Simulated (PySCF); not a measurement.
# SiH2Cl− (SMILES [SiH2-]Cl) at CCSD(T)/STO-3G

Aim: the vertical ionisation energy of SiH2Cl− at CCSD(T)/STO-3G, from 2 runs. 

Program for the calculation: PySCF 2.14.0.

11 further runs of the same task are left out: 3 that didn't finish, 8 set aside as unsound or not needed.

## 1. Starting point

SiH2Cl−: 4 atoms, total charge -1, spin state singlet. SMILES: `[SiH2-]Cl`. Geometry: relaxed at GFN2-xTB.

Bond lengths: Si1–Cl2 2.290 Å, Si1–H3 1.492 Å, Si1–H4 1.493 Å. Angles: Cl2–Si1–H3 95.2°, Cl2–Si1–H4 94.9°, H3–Si1–H4 98.8°.

## 2. A single-point energy at CCSD(T)/STO-3G

Contents of calc.py:

```python
from pyscf import gto, cc

molecule = gto.M(
    atom=[
    ('Si', (-0.487890, 0.431230, 0.253920)),
    ('Cl', (1.672110, -0.122480, 0.774530)),
    ('H', (-0.971070, -0.977580, 0.165380)),
    ('H', (-0.213160, 0.668840, -1.193830)),
],
    basis='sto-3g',
    charge=-1,
    spin=0,
    max_memory=1860,
    verbose=3,
)

mf = molecule.RHF()
mf.conv_tol = 1e-10
mf.kernel()
if not mf.converged:
    mf = mf.newton().run(mf.mo_coeff, mf.mo_occ)

mycc = cc.CCSD(mf, frozen=10)
mycc.kernel()
e_t = mycc.ccsd_t()
energy = mycc.e_tot + e_t
print('E(%s) = %.9f' % ('CCSD(T)', energy))
```

Run with:

```console
$ OMP_NUM_THREADS=1 python calc.py
```

What it wrote:

```text
converged SCF energy = -741.238936619013
E(CCSD) = -741.2877097591083  E_corr = -0.04877314009535098
CCSD(T) correction = -0.000215616047421277
E(CCSD(T)) = -741.287925375
```

Run time: 0.67 s. Hardware: 1 thread of Arm Neoverse V2, shared host; peak memory 0.12 GiB.

## 3. Doublet neutral SiH2Cl at the same level

Contents of mol.xyz:

```xyz
4

Si    -0.487890     0.431230     0.253920
Cl     1.672110    -0.122480     0.774530
H     -0.971070    -0.977580     0.165380
H     -0.213160     0.668840    -1.193830
```

Contents of run.py:

```python
from pyscf import gto, cc

mol = gto.M(
    atom='mol.xyz',
    basis='sto-3g',
    verbose=4,
    max_memory=1860,
    spin=1,
)

hf = mol.UHF()
hf.conv_tol = 1e-10
hf.kernel()
if not hf.converged:
    hf = hf.newton().run(hf.mo_coeff, hf.mo_occ)

mycc = cc.CCSD(hf, frozen=10)
mycc.kernel()
e_t = mycc.ccsd_t()
energy = mycc.e_tot + e_t
print('Final energy', energy)
```

Run with:

```console
$ OMP_NUM_THREADS=1 python run.py
```

What it wrote:

```text
PySCF version 2.14.0

[INPUT] num. atoms = 4
[INPUT] num. electrons = 33
[INPUT] charge = 0
[INPUT] spin (= nelec alpha-beta = 2S) = 1
[INPUT] symmetry False subgroup None
[INPUT] Mole.unit = angstrom
[INPUT] Symbol           X                Y                Z      unit          X                Y                Z       unit  Magmom
[INPUT]  1 Si    -0.487890000000   0.431230000000   0.253920000000 AA   -0.921978478914   0.814906596696   0.479839257550 Bohr   0.0
[INPUT]  2 Cl     1.672110000000  -0.122480000000   0.774530000000 AA    3.159829950146  -0.231453655737   1.463649575259 Bohr   0.0
[INPUT]  3 H     -0.971070000000  -0.977580000000   0.165380000000 AA   -1.835056347781  -1.847358464852   0.312522906481 Bohr   0.0
[INPUT]  4 H     -0.213160000000   0.668840000000  -1.193830000000 AA   -0.402814020712   1.263924421154  -2.256011739290 Bohr   0.0

[... 80 lines left out ...]
converged SCF energy = -741.318500045556  <S^2> = 0.7518622  2S+1 = 2.0018613
[... 12 lines left out ...]
Init t2, MP2 energy = -0.0371050733779208
[... 14 lines left out ...]
UCCSD converged
[... 2 lines left out ...]
Final energy -741.3749424428228
```

Wall time 0.7 s (1 thread of Arm Neoverse V2, shared host); peak memory 0.12 GiB.

## 4. Summary of results

Level: CCSD(T)/STO-3G, 10 core orbitals frozen.

| quantity | value |
| --- | --- |
| singlet SiH2Cl−: total energy | -741.28793 Eh |
| singlet SiH2Cl−: HOMO energy (Hartree–Fock orbitals) | 1.55 eV |
| singlet SiH2Cl−: LUMO energy (Hartree–Fock orbitals) | 16.72 eV |
| singlet SiH2Cl−: HOMO–LUMO gap (to an unbound level, set by the basis) | 15.17 eV |
| singlet SiH2Cl−: correlation energy (10 core orbitals frozen) | -49.0 mEh |
| singlet SiH2Cl−: (T) correction | -0.22 mEh |
| singlet SiH2Cl−: T1 diagnostic | 0.006 |
| doublet neutral SiH2Cl: total energy | -741.37494 Eh |
| doublet neutral SiH2Cl: dipole moment (Hartree–Fock density) | 4.75 D |
| doublet neutral SiH2Cl: HOMO energy (Hartree–Fock orbitals) (highest over α and β) | -8.55 eV |
| doublet neutral SiH2Cl: LUMO energy (Hartree–Fock orbitals) (lowest over α and β) | 2.84 eV |
| doublet neutral SiH2Cl: correlation energy (10 core orbitals frozen) | -56.4 mEh |
| doublet neutral SiH2Cl: (T) correction | -0.92 mEh |
| doublet neutral SiH2Cl: ⟨S²⟩ of the reference determinant | 0.752 |
| doublet neutral SiH2Cl: T1 diagnostic | 0.013 |
| vertical detachment energy (to the doublet neutral) | -2.368 eV |

**Reading.** The species is unbound against losing an electron at this level, by 2.37 eV (−228 kJ/mol); missing correlation or diffuse functions can give that sign where the real anion is bound. In a minimal basis such a difference can be off by several eV, whatever the method. Mulliken charges (singlet SiH2Cl−) of the mean-field density run from -0.66 on Cl2 to +0.26 on Si1. The triples (singlet SiH2Cl−) make up 0.4 % of the correlation energy. The HOMO (singlet SiH2Cl−) lies at positive energy, 1.55 eV: the electron is unbound at this level or held by a compact basis; values depend on the basis. Mulliken charges (doublet neutral SiH2Cl) of the mean-field density run from -0.44 on Cl2 to +0.69 on Si1.
